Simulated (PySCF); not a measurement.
Calculated properties of `Cc1ccco1`

Compound: C₅H₆O.
Cartesian coordinates in Å at the GFN2-xTB level; atoms count from 1:
```xyz
12
C5H6O angstrom
C      1.8996    0.1463    0.1566
C      0.4202    0.0646    0.0265
C     -0.4450   -0.9808    0.1538
C     -1.7419   -0.4574   -0.0812
C     -1.5672    0.8651   -0.3343
O     -0.2632    1.1914   -0.2715
H      2.1751    0.8471    0.9439
H      2.3440    0.4967   -0.7743
H      2.3006   -0.8336    0.3963
H     -0.1951   -1.9964    0.3846
H     -2.6678   -0.9950   -0.0618
H     -2.2581    1.6512   -0.5644
```

Some functional groups and rings: aromatic ring with oxygen.

GFN2-xTB geometry:

```
Point group of the GFN2-xTB geometry                  : Cs
Rotational constants A, B, C of the GFN2-xTB geometry : 8.893, 3.586, 2.597 GHz
```

**PBE0/def2-SVPD ground state and vertical TDDFT (core frozen in the response) (PySCF)**

```
Dipole moment                                                     : 0.65 D
HOMO energy                                                       : -6.32 eV
LUMO energy                                                       : 0.39 eV
HOMO–LUMO gap                                                     : 6.71 eV
Lowest singlet excitation                                         : 6.06 eV (205 nm, f = 0.002)
Strongest line among the 8 lowest singlet transitions             : S2 at 6.14 eV (202 nm, f = 0.231)
Lowest triplet excitation (Tamm–Dancoff)                          : 3.95 eV
Static isotropic polarisability                                   : 59.5 au
Electronic spatial extent ⟨r²⟩ about the centre of nuclear charge : 499 bohr²
```

Monoisotopic mass (most abundant isotopes): 82.0419 u.

No computed singlet falls in the visible range (750 to 380 nm, 1.65 to 3.26 eV); S1 lies 2.80 eV above its blue end. The largest Löwdin shares of the HOMO are 0.27 on C5, 0.24 on C2, 0.15 on C3 and 0.14 on C4. The dipole matches unit charges of opposite sign 0.14 Å apart (1 e·Å = 4.8032 D). A dipole of 0.65 D is allowed in Cs, and pure rotational transitions are dipole-allowed. The principal polarisabilities are 41.9, 61.2 and 75.5 au; their mean is the isotropic value.

Geometry: GFN2-xTB; no solvent, vibrations or thermal averaging.

Cost: the TDDFT PBE0/def2-SVPD run behind this (12 atoms in its input) took 17 s of wall time on one thread (processor not recorded).
